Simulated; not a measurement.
Nudged elastic band run: CH$_{5}$O

input.yaml

```yaml
crystal:
  periodic: [false, false, false]
  atoms:
    - { symbol: H, position_ang: [-0.549188, -0.324498, -0.156837] }
    - { symbol: C, position_ang: [0.377684, -0.240939, 0.445415] }
    - { symbol: O, position_ang: [1.294487, 0.677849, -0.072254] }
    - { symbol: H, position_ang: [-2.944387, -0.403994, -2.076055] }
    - { symbol: H, position_ang: [0.858014, -1.230503, 0.440781] }
    - { symbol: H, position_ang: [0.081908, -0.023955, 1.490818] }
    - { symbol: H, position_ang: [0.881481, 1.54604, -0.071669] }
magnetization:
  spin_polarized: true
  initial_magnetization: 1
basis:
  gaussian: { orbitals: def2-SVP }
hamiltonian:
  xc: pbe0
neb:
  order_check: false
  images: 7
  f_tol: 0.05
  max_iterations: 60
  final_atoms:
    - { symbol: H, position_ang: [-1.51601693, -0.07796629, -1.42245023] }
    - { symbol: C, position_ang: [0.95851031, -0.2607826, 0.88385423] }
    - { symbol: O, position_ang: [0.62264684, 0.37247253, -0.26538902] }
    - { symbol: H, position_ang: [-2.21610992, -0.13191522, -1.72006999] }
    - { symbol: H, position_ang: [1.13347549, -1.33103351, 0.76277418] }
    - { symbol: H, position_ang: [0.59287845, 0.1335748, 1.83806212] }
    - { symbol: H, position_ang: [0.42461477, 1.29565029, -0.07658228] }
  initial_path:
    images:
      - { positions_ang: [[-0.549188, -0.324498, -0.156837], [0.377684, -0.240939, 0.445415], [1.294487, 0.677849, -0.072254], [-2.944387, -0.403994, -2.076055], [0.858014, -1.230503, 0.440781], [0.081908, -0.023955, 1.490818], [0.881481, 1.54604, -0.071669]] }
      - { positions_ang: [[-0.64021254, -0.32545712, -0.24479398], [0.3376277, -0.24602016, 0.41238513], [1.25247913, 0.6683572, -0.10571003], [-2.63298741, -0.38673193, -1.83059498], [0.80284798, -1.23769719, 0.39861537], [0.01542873, -0.01705171, 1.44053533], [0.8648154, 1.54460092, -0.07023783]] }
      - { positions_ang: [[-0.73123708, -0.32641624, -0.33275097], [0.2975714, -0.25110133, 0.37935525], [1.21047127, 0.65886539, -0.13916605], [-2.32158782, -0.36946986, -1.58513497], [0.74768197, -1.24489137, 0.35644974], [-0.05105054, -0.01014843, 1.39025266], [0.8481498, 1.54316183, -0.06880667]] }
      - { positions_ang: [[-0.82226162, -0.32737537, -0.42070795], [0.25751511, -0.25618249, 0.34632538], [1.1684634, 0.64937359, -0.17262208], [-2.01018823, -0.35220779, -1.33967495], [0.69251595, -1.25208556, 0.31428411], [-0.11752981, -0.00324514, 1.33996999], [0.8314842, 1.54172275, -0.0673755]] }
      - { positions_ang: [[-0.91328616, -0.32833449, -0.50866494], [0.21745881, -0.26126365, 0.31329551], [1.12645553, 0.63988178, -0.20607811], [-1.69878864, -0.33494572, -1.09421493], [0.63734993, -1.25927974, 0.27211849], [-0.18400908, 0.00365815, 1.28968732], [0.8148186, 1.54028367, -0.06594434]] }
      - { positions_ang: [[-1.06396885, -0.26574244, -0.73711126], [0.40272168, -0.26114339, 0.45593519], [1.00050336, 0.57302947, -0.22090584], [-1.82811896, -0.28418809, -1.2506787], [0.76138132, -1.27721818, 0.39478241], [0.0102128, 0.03613731, 1.42678102], [0.71726764, 1.47912532, -0.06860382]] }
      - { positions_ang: [[-1.21465155, -0.20315039, -0.96555758], [0.58798456, -0.26102313, 0.59857487], [0.87455119, 0.50617716, -0.23573357], [-1.95744928, -0.23343047, -1.40714246], [0.88541271, -1.29515663, 0.51744633], [0.20443468, 0.06861648, 1.56387472], [0.61971669, 1.41796698, -0.07126331]] }
      - { positions_ang: [[-1.36533424, -0.14055834, -1.19400391], [0.77324743, -0.26090287, 0.74121455], [0.74859901, 0.43932484, -0.25056129], [-2.0867796, -0.18267285, -1.56360623], [1.0094441, -1.31309507, 0.64011025], [0.39865657, 0.10109564, 1.70096842], [0.52216573, 1.35680864, -0.07392279]] }
      - { positions_ang: [[-1.51601693, -0.07796629, -1.42245023], [0.95851031, -0.2607826, 0.88385423], [0.62264684, 0.37247253, -0.26538902], [-2.21610992, -0.13191522, -1.72006999], [1.13347549, -1.33103351, 0.76277418], [0.59287845, 0.1335748, 1.83806212], [0.42461477, 1.29565029, -0.07658228]] }
```

Launched with:

```bash
$ dft run input.yaml --threads 1 --pin off --max-ram 2048MiB --backend cpu --events-out ev --progress --plain --runs-dir out
```

Output, in part (warnings, iteration lines, the closing report on the highest movable image, with atoms numbered from 0):

```
NEB end point (image 0): max|allowed force component| = 1.440e-2 eV/Å (the criterion of neb.relax_end_points is 1.000e-2)
NEB end point (image 8): max|allowed force component| = 1.886e-2 eV/Å (the criterion of neb.relax_end_points is 1.000e-2)
NEB iter   1: max|band force component| = 1.062e1 eV/Å  barrier→ = 1.1088 eV  barrier← = 1.3552 eV  Δτ_max = 0.2000 Å  (230 SCF iters)
NEB iter   2: max|band force component| = 2.300e0 eV/Å  barrier→ = 0.2315 eV  barrier← = 0.4779 eV  Δτ_max = 0.2000 Å  (203 SCF iters)
NEB iter   3: max|band force component| = 1.045e0 eV/Å  barrier→ = 0.1329 eV  barrier← = 0.3793 eV  Δτ_max = 0.2000 Å  (201 SCF iters)
NEB iter   4: max|band force component| = 1.149e0 eV/Å  barrier→ = 0.1819 eV  barrier← = 0.4283 eV  Δτ_max = 0.1027 Å  (202 SCF iters)
NEB iter   5: max|band force component| = 4.044e-1 eV/Å  barrier→ = 0.2125 eV  barrier← = 0.4589 eV  CI = image 3  Δτ_max = 0.2000 Å  (202 SCF iters)
NEB iter   6: max|band force component| = 1.771e0 eV/Å  barrier→ = 0.1984 eV  barrier← = 0.4448 eV  CI = image 3  Δτ_max = 0.1012 Å  (194 SCF iters)
NEB iter   7: max|band force component| = 3.818e-1 eV/Å  barrier→ = 0.2127 eV  barrier← = 0.4591 eV  CI = image 3  Δτ_max = 0.1995 Å  (188 SCF iters)
NEB iter   8: max|band force component| = 1.799e-1 eV/Å  barrier→ = 0.2110 eV  barrier← = 0.4574 eV  CI = image 3  Δτ_max = 0.1678 Å  (199 SCF iters)
NEB iter   9: max|band force component| = 2.021e-1 eV/Å  barrier→ = 0.2069 eV  barrier← = 0.4533 eV  CI = image 3  Δτ_max = 0.0847 Å  (190 SCF iters)
NEB iter  10: max|band force component| = 9.655e-2 eV/Å  barrier→ = 0.2067 eV  barrier← = 0.4531 eV  CI = image 3  Δτ_max = 0.1122 Å  (186 SCF iters)
NEB iter  11: max|band force component| = 2.185e-1 eV/Å  barrier→ = 0.2066 eV  barrier← = 0.4530 eV  CI = image 3  Δτ_max = 0.0168 Å  (182 SCF iters)
NEB iter  12: max|band force component| = 2.229e-2 eV/Å  barrier→ = 0.2066 eV  barrier← = 0.4530 eV  CI = image 3  Δτ_max = 0.0000 Å  (344 SCF iters)
Total energy: -3156.29011749 eV, -115.9915224076 hartree
Atom 0 at    -0.869422    -0.330221    -0.480319 Å, force     0.007494     0.001423    -0.000881 eV/Å
Atom 1 at     0.214480    -0.241771     0.292199 Å, force    -0.006228    -0.002508     0.008391 eV/Å
Atom 2 at     1.119126     0.648495    -0.210381 Å, force     0.005172     0.002719    -0.004763 eV/Å
Atom 3 at    -1.657927    -0.365003    -1.063866 Å, force    -0.004849     0.000020    -0.001613 eV/Å
Atom 4 at     0.617588    -1.262423     0.257213 Å, force     0.000667    -0.000379    -0.001665 eV/Å
Atom 5 at    -0.216124     0.007135     1.278239 Å, force    -0.000058     0.000072     0.000390 eV/Å
Atom 6 at     0.792279     1.543788    -0.072886 Å, force    -0.002198    -0.001347     0.000141 eV/Å
Dipole moment:    -0.002942     0.204633     0.284903 e Å
```

It converged. A vibrational analysis at the climbing image gives one clearly imaginary mode, 1107i cm⁻¹: a first-order saddle point.

Final band (atoms are numbered from 1 in the order of the input):

```tsv
image	path coordinate (Å)	energy (kcal/mol)	H1–C2 (Å)	H1–H4 (Å)
0	0.00	0.0	1.11	3.07
1	0.61	0.1	1.11	2.41
2	1.21	1.1	1.11	1.75
3	1.82	4.8	1.33	0.98
4	2.43	-2.8	2.05	0.77
5	3.04	-4.8	2.56	0.77
6	3.65	-4.9	2.85	0.76
7	4.26	-5.6	3.14	0.76
8	4.87	-5.7	3.39	0.76
```

Run time: 2.2 min on 1 thread of Arm Neoverse V2 (shared host), peak memory 0.11 GiB.
